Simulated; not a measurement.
`CCCF` → ethane + `[CH]F` at 298.15 K and 1 bar (formal loss of a carbene).

Isolated molecules relaxed with PBE0-D4/def2-TZVP; ΔE leaves out vibrations. CBS: MP2 limit from def2 TZ/QZ plus the TZ coupled-cluster correction, frozen cores. This one scheme is used for every species. One conformer a species, not always the lowest.

| species | CCSD(T)/CBS energy (Eh) | H − E (kJ/mol) | S (J/(mol·K)) |
| --- | --- | --- | --- |
| `CCCF` | -218.16231 | 269.7 | 294.6 |
| `CC` | -79.71954 | 207.7 | 227.7 |
| `[CH]F` | -138.29972 | 42.7 | 223.2 |

H − E and S are ideal-gas, rigid-rotor, harmonic terms from PBE0-D4/def2-TZVP, for one conformer and one mirror image of each species. 1 Eh = 2625.50 kJ/mol, R = 8.31446 J/(mol·K).

Task: By hand: ΔE, ΔH, ΔS and ΔG.

Result: ΔE = (-79.71954) + (-138.29972) − (-218.16231) = 0.14305 Eh = 375.6 kJ/mol. Δ(H − E) = 207.7 + 42.7 − 269.7 = -19.3, so ΔH = 356.3 kJ/mol. ΔS = 227.7 + 223.2 − 294.6 = 156.3 J/(mol·K). ΔG = 356.3 − 298.15 × (156.3)/1000 = 309.7 kJ/mol.

Task: By hand: the equilibrium constant, and the temperature at which ΔG would vanish if ΔH and ΔS stayed fixed.

Result: log₁₀ K = −ΔG/(RT ln 10) = -54.3. ΔG = 0 at ΔH/ΔS = 2280 K.

The number of gas molecules changes by +1, which sets the sign of ΔS. A doubt of 5 kJ/mol in ΔE shifts log₁₀ K by 0.9 here. Other conformers and mirror images would add mixing entropy, several J/(mol·K) or more a flexible species. These are equilibria of isolated gas molecules and say nothing of rates. Largest T1 diagnostic: 0.018 (customary marks: 0.02 for closed shells, 0.045 for open ones).

Wall times of runs on species here (3 to 11 atoms): PBE0-D4/def2-TZVP relaxation (3 runs), 2.7 to 10 s each; PBE0-D4/def2-TZVP vibrational analysis (3 runs), 5.5 to 71 s each. They ran on 2 to 4 threads of Intel Xeon Platinum 8175M (where recorded). Some hosts were shared, and the program was a development build.
